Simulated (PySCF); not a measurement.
PySCF input (CCSD(T)/cc-pVDZ):

```python
from pyscf import gto, scf, mp, cc as ccmod

mol = gto.M(
    atom='''
    Si    0.00000000    0.00000000    0.00000000
    H     0.01222522    1.46745298   -0.00876651
    H     1.26466648   -0.74421996    0.01999757
    H    -1.27689170   -0.72323302   -0.01123105
    ''',
    basis='cc-pvdz',
    charge=1,
    spin=0,
    verbose=4,
)

mf = scf.RHF(mol)
mf.conv_tol = 1e-10
mf.max_cycle = 100
mf.kernel()
mp2 = mp.MP2(mf, frozen=5).run()
cc = ccmod.CCSD(mf, frozen=5)
cc.max_cycle = 100
cc.kernel()
et = cc.ccsd_t()
print(f'E(CCSD(T)) = {cc.e_tot + et:.9f}')
```

End of the output:

```
Extra cycle  E= -290.346768194371  delta_E= 6.82e-13  |g|= 1.62e-08  |ddm|= 2.18e-07
converged SCF energy = -290.346768194371

******** <class 'pyscf.mp.mp2.RMP2'> ********
nocc = 3, nmo = 28
frozen orbitals 5
E(RMP2) = -290.430345097354  E_corr = -0.0835769029829637
E(SCS-RMP2) = -290.441760428227  E_corr = -0.0949922338562791
E_corr(same-spin) = -0.00611544198839698
E_corr(oppo-spin) = -0.0774614609945667

******** <class 'pyscf.cc.ccsd.CCSD'> ********
CC2 = 0
CCSD nocc = 3, nmo = 28
frozen orbitals 5
max_cycle = 100
direct = 0
conv_tol = 1e-07
conv_tol_normt = 1e-05
diis_space = 6
diis_start_cycle = 0
diis_start_energy_diff = 1e+09
Init t2, MP2 energy = -290.430345097384  E_corr(MP2) -0.0835769030130754
Init E_corr(CCSD) = -0.0835769030130756
cycle = 1  E_corr(CCSD) = -0.101525048191067  dE = -0.0179481452  norm(t1,t2) = 0.036926
cycle = 2  E_corr(CCSD) = -0.106195201197984  dE = -0.00467015301  norm(t1,t2) = 0.0130083
cycle = 3  E_corr(CCSD) = -0.108452970313051  dE = -0.00225776912  norm(t1,t2) = 0.0053414
cycle = 4  E_corr(CCSD) = -0.108392139968521  dE = 6.08303445e-05  norm(t1,t2) = 0.000953742
cycle = 5  E_corr(CCSD) = -0.10837596919228  dE = 1.61707762e-05  norm(t1,t2) = 0.000205664
cycle = 6  E_corr(CCSD) = -0.108382284110265  dE = -6.31491799e-06  norm(t1,t2) = 5.84997e-05
cycle = 7  E_corr(CCSD) = -0.108381760419229  dE = 5.23691036e-07  norm(t1,t2) = 1.17218e-05
cycle = 8  E_corr(CCSD) = -0.108381805943969  dE = -4.552474e-08  norm(t1,t2) = 2.58589e-06
CCSD converged
E(CCSD) = -290.4551500003151  E_corr = -0.1083818059439691
CCSD(T) correction = -0.00152480034230591
E(CCSD(T)) = -290.456674801
```
